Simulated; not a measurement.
# triplet CO2 at 6 levels

We compute a comparison of 6 runs (UB2PLYP/STO-3G, UBHLYP/STO-3G, UPBE0/STO-3G, USVWN5/STO-3G, RPA@PBE/STO-3G, UCCSD/STO-3G) of triplet CO2. 

Program for the calculation: unnamed code.

36 further runs of the same task are left out: 6 that didn't finish, 30 set aside as unsound or not needed.

### 1 The system as given

The species is CO2 (3 atoms), meant as a triplet with charge 0. SMILES of the parent species: `O=C=O`. The shape is that of a GFN2-xTB optimisation. That shape belongs to the parent species and isn't relaxed for this state.

Bond lengths: O1–C2 1.144 Å, C2–O3 1.144 Å. Angles: O1–C2–O3 180.0°.

### 2 The energy at UB2PLYP/STO-3G (run 1)

The input, job.yaml:

```yaml
crystal:
  periodic: [false, false, false]
  atoms:
    - {symbol: O, position_ang: [0.367370, -1.079490, 0.087210]}
    - {symbol: C, position_ang: [0.000170, 0.000090, 0.000100]}
    - {symbol: O, position_ang: [-0.367540, 1.079400, -0.087300]}
basis:
  gaussian: {orbitals: STO-3G}
correlation: {frozen_orbitals: {C: 1, O: 1}}
accuracy: high
magnetization: {spin_polarized: true, initial_magnetization: 2}
hamiltonian: {xc: {name: B2PLYP}}
```

On the command line:

```
$ dft run job.yaml --threads 1 --pin off --max-ram 2610MiB --events-out events.jsonl --progress --plain --runs-dir runs
```

What it wrote:

```text
Warning: RAYON_NUM_THREADS=1 ignored (pool sized by the plan → 1); use --threads N
Functional definition: B2PLYP
  name "B2PLYP"
  parameter a = 0.53
  parameter c = 0.27
  exchange = (1 - a)*b88_x + a*exact_x
  correlation = (1 - c)*lyp_c + c*(mp2_os + mp2_ss)
252 factors; integrals over basis functions are off by at most 3.1e-8 eV
mean field evaluation 1: about -5043.7081 eV, gradient 1.1e1 eV
mean field evaluation 2: about -5043.7562 eV, gradient 1.1e1 eV
mean field evaluation 4: about -5044.6522 eV, gradient 1.2e0 eV
mean field evaluation 8: about -5044.6774 eV, gradient 1.4e-2 eV
mean field evaluation 16: about -5044.6774 eV, gradient 1.0e-5 eV
mean field evaluation 32: about -5045.1990 eV, gradient 5.5e-2 eV
mean field evaluation 64: about -5045.1930 eV, gradient 3.8e-6 eV
mean field evaluation 96: about -5045.1947 eV, gradient 1.4e-2 eV
mean field -5045.19299560 eV, -185.4074228336 hartree, gradient 4.6e-8 eV, S^2 2.001756; 5 other end points of the search recorded, 0 dependent functions left out
3 core orbitals not correlated: weight in the atoms' cores, before any rotation towards them, 1.000 or more for the frozen orbitals, at most 0.000 for the correlated occupied ones
reference -5045.19300575 eV, -185.4074232068 hartree; 9, 7 occupied and 3, 5 virtual orbitals, 252 factors
second order -4.15153568 eV of doubles, -0.00000000 eV of singles
Total energy: -5046.31392039 eV, -185.4486160598 hartree
```

Run time: 33 s. Hardware: 1 thread of Arm Neoverse V1, shared host; peak memory 0.11 GiB.

### 3 The energy at UBHLYP/STO-3G (run 2)

The input, in.yaml:

```yaml
crystal:
  periodic: [false, false, false]
  atoms:
    - {symbol: O, position_ang: [0.367370, -1.079490, 0.087210]}
    - {symbol: C, position_ang: [0.000170, 0.000090, 0.000100]}
    - {symbol: O, position_ang: [-0.367540, 1.079400, -0.087300]}
basis:
  gaussian:
    orbitals: STO-3G
magnetization:
  spin_polarized: true
  initial_magnetization: 2
accuracy: high
hamiltonian:
  xc: {name: BHLYP}
```

On the command line:

```
$ dft run in.yaml --threads 1 --pin off --max-ram 2610MiB --events-out events.jsonl --progress --plain --runs-dir runs
```

What it wrote:

```text
Warning: RAYON_NUM_THREADS=1 ignored (pool sized by the plan → 1); use --threads N
Functional definition: BHLYP
  name "BHLYP"
  parameter a = 0.5
[... 1 set-up line as earlier in the session ...]
  correlation = lyp_c
252 factors; integrals over basis functions are off by at most 3.1e-8 eV
mean field evaluation 1: about -5049.5083 eV, gradient 1.0e1 eV
mean field evaluation 2: about -5050.1387 eV, gradient 6.3e0 eV
mean field evaluation 4: about -5050.3671 eV, gradient 3.1e-1 eV
mean field evaluation 8: about -5050.4182 eV, gradient 1.1e-2 eV
mean field evaluation 16: about -5050.4182 eV, gradient 7.6e-6 eV
mean field evaluation 32: about -5050.9427 eV, gradient 8.1e-5 eV
mean field evaluation 64: about -5050.9426 eV, gradient 3.3e-2 eV
mean field -5050.94266931 eV, -185.6187194451 hartree, gradient 8.6e-9 eV, S^2 2.001613; 3 other end points of the search recorded, 0 dependent functions left out
reference -5050.94268012 eV, -185.6187198427 hartree; 12, 10 occupied and 3, 5 virtual orbitals, 252 factors
Total energy: -5050.94268012 eV, -185.6187198427 hartree
```

Run time: 20 s. Hardware: 1 thread of Arm Neoverse V1, shared host; peak memory 0.11 GiB.

Run 3 isn't shown in full; the table further down has it.

### 4 The energy at USVWN5/STO-3G (run 4)

The input, in.yaml:

```yaml
crystal:
  periodic: [false, false, false]
  atoms:
    - symbol: O
      position_ang: [0.367370, -1.079490, 0.087210]
    - symbol: C
      position_ang: [0.000170, 0.000090, 0.000100]
    - symbol: O
      position_ang: [-0.367540, 1.079400, -0.087300]
basis:
  gaussian:
    orbitals: STO-3G
magnetization:
  spin_polarized: true
  initial_magnetization: 2
hamiltonian:
  xc: {name: SVWN5}
accuracy: high
```

On the command line:

```
$ dft run in.yaml --threads 1 --pin off --max-ram 2610MiB --events-out events.jsonl --progress --plain --runs-dir runs
```

What it wrote:

```text
Warning: RAYON_NUM_THREADS=1 ignored (pool sized by the plan → 1); use --threads N
Functional definition: SVWN5
  name "SVWN5"
  exchange = slater_x
  correlation = vwn5_c
252 factors; integrals over basis functions are off by at most 3.1e-8 eV
mean field evaluation 1: about -5013.1690 eV, gradient 5.0e0 eV
mean field evaluation 2: about -5013.0992 eV, gradient 6.4e0 eV
mean field evaluation 4: about -5013.3152 eV, gradient 1.6e0 eV
mean field evaluation 8: about -5013.3312 eV, gradient 1.1e0 eV
mean field evaluation 16: about -5014.0092 eV, gradient 1.4e-1 eV
mean field evaluation 32: about -5014.0022 eV, gradient 2.2e-3 eV
mean field evaluation 64: about -5014.0022 eV, gradient 1.6e-3 eV
mean field evaluation 96: about -5014.0022 eV, gradient 1.1e-3 eV
mean field evaluation 128: about -5013.3199 eV, gradient 5.9e-5 eV
mean field evaluation 160: about -5013.4365 eV, gradient 7.4e-1 eV
mean field evaluation 192: about -5014.0021 eV, gradient 6.8e-4 eV
mean field -5014.00214033 eV, -184.2611800444 hartree, gradient 3.4e-8 eV, S^2 2.000261; 11 other end points of the search recorded, 0 dependent functions left out
reference -5014.00214113 eV, -184.2611800738 hartree; 12, 10 occupied and 3, 5 virtual orbitals, 252 factors
Total energy: -5014.00214113 eV, -184.2611800738 hartree
```

It took 21 s on 1 thread of Arm Neoverse V1, shared host; peak memory 0.092 GiB.

Run 5 isn't shown in full; the table further down has it.

### 5 A single-point energy at UCCSD/STO-3G (run 6)

The input, in.yaml:

```yaml
crystal:
  periodic: [false, false, false]
  atoms:
    - {symbol: O, position_ang: [0.367370, -1.079490, 0.087210]}
    - {symbol: C, position_ang: [0.000170, 0.000090, 0.000100]}
    - {symbol: O, position_ang: [-0.367540, 1.079400, -0.087300]}
basis:
  gaussian: {orbitals: STO-3G}
magnetization: {spin_polarized: true, initial_magnetization: 2}
correlation: {method: ccsd, frozen_orbitals: {C: 1, O: 1}}
accuracy: high
scf: {omitted_lower_state_checks: [cluster_reference, increment]}
```

On the command line:

```
$ dft run in.yaml --threads 1 --pin off --max-ram 2610MiB --events-out events.jsonl --progress --plain --runs-dir runs
```

What it wrote:

```text
Warning: RAYON_NUM_THREADS=1 ignored (pool sized by the plan → 1); use --threads N
Functional definition: HF
  name "HF"
  exchange = exact_x
  correlation = 0
these checks for a lower state are left out or cut short: cluster_reference, increment
252 factors; integrals over basis functions are off by at most 3.1e-8 eV
mean field evaluation 1: about -5027.3626 eV, gradient 1.4e1 eV
mean field evaluation 2: about -5027.4744 eV, gradient 1.4e1 eV
mean field evaluation 4: about -5029.2014 eV, gradient 2.4e0 eV
mean field evaluation 8: about -5029.3198 eV, gradient 2.8e-5 eV
mean field evaluation 16: about -5029.3681 eV, gradient 5.0e-1 eV
mean field evaluation 32: about -5029.6320 eV, gradient 4.9e-6 eV
mean field evaluation 64: about -5029.6320 eV, gradient 1.4e-4 eV
mean field evaluation 96: about -5029.2058 eV, gradient 2.6e0 eV
mean field evaluation 128: about -5029.6320 eV, gradient 3.8e-3 eV
mean field evaluation 160: about -5029.6320 eV, gradient 6.6e-2 eV
mean field evaluation 192: about -5029.6121 eV, gradient 1.1e0 eV
mean field evaluation 224: about -5029.6121 eV, gradient 1.1e0 eV
mean field evaluation 256: about -5029.3259 eV, gradient 1.5e-2 eV
mean field evaluation 288: about -5029.6320 eV, gradient 1.2e-9 eV
mean field -5029.63203586 eV, -184.8355681106 hartree, gradient 1.2e-9 eV, S^2 2.003376; 15 other end points of the search recorded, 0 dependent functions left out
3 core orbitals not correlated: weight in the atoms' cores, before any rotation towards them, 1.000 or more for the frozen orbitals, at most 0.000 for the correlated occupied ones
reference -5029.63203586 eV, -184.8355681106 hartree; 9, 7 occupied and 3, 5 virtual orbitals, 252 factors
second order -2.77190181 eV of doubles, -0.00000000 eV of singles
cycle   1  -3.13364049 eV  change   -3.6e-1 eV  update   8.1e-2
cycle   2  -3.46902545 eV  change   -3.4e-1 eV  update   4.1e-2
cycle   3  -3.56039066 eV  change   -9.1e-2 eV  update   1.7e-2
cycle   4  -3.56141533 eV  change   -1.0e-3 eV  update   7.2e-3
cycle   5  -3.56906439 eV  change   -7.6e-3 eV  update   5.7e-3
cycle   6  -3.57651179 eV  change   -7.4e-3 eV  update   4.8e-3
cycle   7  -3.58324730 eV  change   -6.7e-3 eV  update   3.4e-3
cycle   8  -3.58822092 eV  change   -5.0e-3 eV  update   1.4e-3
cycle   9  -3.58769608 eV  change    5.2e-4 eV  update   5.0e-4
cycle  10  -3.58794294 eV  change   -2.5e-4 eV  update   1.3e-4
cycle  11  -3.58794166 eV  change    1.3e-6 eV  update   4.2e-5
cycle  12  -3.58794839 eV  change   -6.7e-6 eV  update   1.8e-5
cycle  13  -3.58793262 eV  change    1.6e-5 eV  update   7.0e-6
cycle  14  -3.58793663 eV  change   -4.0e-6 eV  update   2.5e-6
cycle  15  -3.58793625 eV  change    3.8e-7 eV  update   7.4e-7
cycle  16  -3.58793623 eV  change    1.8e-8 eV  update   2.8e-7
cycle  17  -3.58793620 eV  change    2.7e-8 eV  update   1.5e-7
cycle  18  -3.58793651 eV  change   -3.1e-7 eV  update   8.6e-8
cycle  19  -3.58793647 eV  change    4.2e-8 eV  update   6.5e-8
cycle  20  -3.58793649 eV  change   -1.7e-8 eV  update   5.5e-8
cycle  21  -3.58793645 eV  change    3.5e-8 eV  update   3.3e-8
cycle  22  -3.58793637 eV  change    8.7e-8 eV  update   1.1e-7
cycle  23  -3.58793639 eV  change   -2.6e-8 eV  update   8.6e-8
cycle  24  -3.58793645 eV  change   -5.7e-8 eV  update   6.6e-8
cycle  25  -3.58793653 eV  change   -7.7e-8 eV  update   5.3e-8
cycle  26  -3.58793662 eV  change   -9.2e-8 eV  update   3.6e-8
cycle  27  -3.58793664 eV  change   -1.8e-8 eV  update   1.5e-8
cycle  28  -3.58793665 eV  change   -8.7e-9 eV  update   4.9e-9
cycle  29  -3.58793665 eV  change   -6.3e-9 eV  update   2.3e-9
cycle  30  -3.58793666 eV  change   -3.6e-9 eV  update   1.3e-9
cycle  31  -3.58793666 eV  change   1.5e-10 eV  update  6.6e-10
Total energy: -5033.21997251 eV, -184.9674223508 hartree
Checks for a lower state left out: cluster_reference, increment
```

Run time: 1.1 s. Hardware: 1 thread of Arm Neoverse V1, shared host.

### 6 All runs side by side

```tsv
run	level	frozen core orbitals	energy (Eh)	⟨S²⟩	wall time
1	UB2PLYP/STO-3G	3	-185.448616	2.002	33 s
2	UBHLYP/STO-3G	–	-185.618720	2.002	20 s
3	UPBE0/STO-3G	–	-185.523485	2.001	25 s
4	USVWN5/STO-3G	–	-184.261180	2.000	21 s
5	RPA@PBE/STO-3G	3	-185.046303	2.001	71 s
6	UCCSD/STO-3G	3	-184.967422	2.003	1.1 s
```

### 7 What came out

| quantity | value |
| --- | --- |
| run 6: total energy | -184.96742 Eh |
| run 6: correlation energy (3 core orbitals frozen) | -131.9 mEh |
| run 6: ⟨S²⟩ of the reference determinant | 2.003 |
| run 6: T1 diagnostic | 0.025 |

What this shows: Totals of different functionals can't be ranked against each other. In runs 1, 2, 3, 4, 5, 6 the basis is minimal, so the values are rough. All runs together took 2.9 min, the longest 71 s.
